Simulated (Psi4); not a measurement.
# SiH4O2 (Si(OH)2H2) at PBE0/6-311+G(d,p) (sweep point 8)

Aim: the vertical ionisation energy of SiH4O2 (Si(OH)2H2) at PBE0/6-311+G** (sweep point 8), from 2 runs. 

Program for the calculation: Psi4 1.11.

4 further runs of the same task are left out: 4 set aside as unsound or not needed.

### Step 1. Starting point

SiH4O2 has 7 atoms, charge 0, and is taken as a singlet. SMILES: `[H][Si]([H])(O)O`. Geometry: relaxed at GFN2-xTB. This is one conformer, not always the lowest.

Bond lengths: Si1–O2 1.634 Å, Si1–O4 1.617 Å, O2–H3 0.951 Å, O4–H5 0.954 Å, Si1–H6 1.456 Å, Si1–H7 1.462 Å. Angles: O2–Si1–O4 105.5°, Si1–O2–H3 120.5°, O2–Si1–H6 111.7°, O2–Si1–H7 109.2°, O4–Si1–H6 106.2°, O4–Si1–H7 110.7°, Si1–O4–H5 119.4°, H6–Si1–H7 113.2°.

### Step 2. A single-point energy at PBE0/6-311+G(d,p) (sweep point 8)

File input.inp:

```
memory 1.6 GB

molecule system {
  0 1
  Si    -0.47668341     0.12033776    -0.65492238
  O     -0.37361775     0.08407392     2.43067913
  H     -1.88165699     0.24008970     3.39502526
  O      2.42674849    -0.13768545    -1.57193088
  H      3.65408782    -0.81995217    -0.44261165
  H     -1.37339626     2.53727858    -1.61577253
  H     -1.97548190    -2.02414234    -1.54046694
  units au
  symmetry c1
}

set {
  reference rks
  puream true
  scf_type pk
  dft_radial_points 250
  dft_spherical_points 1202
}

E = energy("pbe0/6-311+G**")
print_variables()
```

Command:

```bash
$ psi4 -i input.inp -o input.out -n 1
```

input.out:

```text
[...]
  Running in c1 symmetry.
[...]
  Nuclear repulsion =  122.218765949476975
[...]
  Multiplicity = 1
[...]
  Nalpha       = 17
  Nbeta        = 17
[...]
    Number of basis functions: 98
[...]
   @RKS iter   1:  -441.87580960513418   -2.20360e-01   9.91475e-03 DIIS/ADIIS
[...]
   @RKS iter   8:  -442.19439601349234   -3.99040e-08   4.04080e-07 DIIS
[...]
    Orbital Energies [Eh]
    ---------------------
    Doubly Occupied:
       1A    -66.267871     2A    -19.210766     3A    -19.201848
       4A     -5.353276     5A     -3.689514     6A     -3.687621
       7A     -3.685463     8A     -1.057284     9A     -1.032434
      10A     -0.608733    11A     -0.551606    12A     -0.464228
      13A     -0.421700    14A     -0.386957    15A     -0.372435
      16A     -0.352478    17A     -0.312307
[...]
  @RKS Final Energy:  -442.19439601349234
   => Energetics <=
    Nuclear Repulsion Energy =            122.2187659494769747
    One-Electron Energy =                -854.2987552351000886
    Two-Electron Energy =                 319.7536319542935530
    DFT Exchange-Correlation Energy =     -29.8680386821627408
    Empirical Dispersion Energy =           0.0000000000000000
    VV10 Nonlocal Energy =                  0.0000000000000000
    Total Energy =                       -442.1943960134923373
[...]
 Multipole Moments:
 ------------------------------------------------------------------------------------
     Multipole            Electronic (a.u.)      Nuclear  (a.u.)        Total (a.u.)
 ------------------------------------------------------------------------------------
 L = 1.  Multiply by 2.5417464519 to convert [e a0] to [Debye]
 Dipole X            :          0.8318018           -1.3424591           -0.5106574
 Dipole Y            :         -0.0429208           -0.1081995           -0.1511203
 Dipole Z            :          0.4771099            0.0433563            0.5204663
 Magnitude           :                                                    0.7446432
[...]
```

It took 42 s on 1 thread of AMD EPYC 9R14 (Zen 4), shared host; peak memory 0.99 GiB.

### Step 3. The doublet cation, same level

File h4o2si.in:

```
memory 1600 mb

molecule {
  1 2
  Si    -0.47668341     0.12033776    -0.65492238
  O     -0.37361775     0.08407392     2.43067913
  H     -1.88165699     0.24008970     3.39502526
  O      2.42674849    -0.13768545    -1.57193088
  H      3.65408782    -0.81995217    -0.44261165
  H     -1.37339626     2.53727858    -1.61577253
  H     -1.97548190    -2.02414234    -1.54046694
  units au
  symmetry c1
}

set {
  basis 6-311+G**
  reference uks
  puream true
  scf_type pk
  dft_radial_points 250
  dft_spherical_points 1202
  maxiter 150
}

E, wfn = energy("pbe0", return_wfn=True)
```

Command:

```bash
$ psi4 -i h4o2si.in -o h4o2si.out -n 1
```

h4o2si.out:

```text
[...]
  Running in c1 symmetry.
[...]
  Nuclear repulsion =  122.218765949476975
[...]
  Multiplicity = 2
[...]
  Nalpha       = 17
  Nbeta        = 16
[...]
    Number of basis functions: 98
[...]
   @UKS iter   1:  -441.51640871951196    1.39041e-01   9.11506e-03 DIIS/ADIIS
[...]
   @UKS iter  12:  -441.79377645364610   -8.15521e-09   5.37530e-07 DIIS
[...]
   @S^2 Observed:                7.596685700E-01
[...]
    Orbital Energies [Eh]
    ---------------------
    Alpha Occupied:
       1A    -66.543482     2A    -19.492252     3A    -19.487205
       4A     -5.630185     5A     -3.965308     6A     -3.964146
       7A     -3.963715     8A     -1.330906     9A     -1.306198
      10A     -0.877198    11A     -0.813050    12A     -0.746376
      13A     -0.706284    14A     -0.653330    15A     -0.638364
      16A     -0.636516    17A     -0.608667
    Alpha Virtual:
      18A     -0.212701    19A     -0.192826    20A     -0.158050
      21A     -0.141631    22A     -0.108412    23A     -0.100483
      24A     -0.091170    25A     -0.061703    26A     -0.030308
[...]
  @UKS Final Energy:  -441.79377645364610
   => Energetics <=
    Nuclear Repulsion Energy =            122.2187659494769747
    One-Electron Energy =                -845.1116656000576768
    Two-Electron Energy =                 310.6924170499793263
    DFT Exchange-Correlation Energy =     -29.5932938530447061
    Empirical Dispersion Energy =           0.0000000000000000
    VV10 Nonlocal Energy =                  0.0000000000000000
    Total Energy =                       -441.7937764536461032
[...]
 Multipole Moments:
 ------------------------------------------------------------------------------------
     Multipole            Electronic (a.u.)      Nuclear  (a.u.)        Total (a.u.)
 ------------------------------------------------------------------------------------
 L = 1.  Multiply by 2.5417464519 to convert [e a0] to [Debye]
 Dipole X            :          0.3044708           -1.3424591           -1.0379884
 Dipole Y            :         -0.0456396           -0.1081995           -0.1538391
 Dipole Z            :          0.0448859            0.0433563            0.0882423
 Magnitude           :                                                    1.0530304
[...]
```

Run time: 92 s. Hardware: 1 thread of AMD EPYC 9R14 (Zen 4), shared host; peak memory 0.99 GiB.

### Step 4. Outcome

Level: PBE0/6-311+G** (sweep point 8).

| quantity | value |
| --- | --- |
| singlet SiH4O2: total energy | -442.19440 Eh |
| singlet SiH4O2: dipole moment | 1.89 D |
| singlet SiH4O2: HOMO energy | -8.50 eV |
| singlet SiH4O2: LUMO energy | -0.11 eV |
| singlet SiH4O2: HOMO–LUMO gap | 8.38 eV |
| doublet cation: total energy | -441.79378 Eh |
| doublet cation: HOMO energy (highest over α and β) | -15.70 eV |
| doublet cation: LUMO energy (lowest over α and β) | -13.31 eV |
| doublet cation: ⟨S²⟩ | 0.760 |
| vertical ionisation energy (to the doublet cation) | 10.901 eV |

What this shows: Removing an electron at fixed nuclei costs 10.90 eV (251 kcal/mol). −ε(HOMO) before ionisation, 8.50 eV, is 2.40 eV below this ionisation energy.
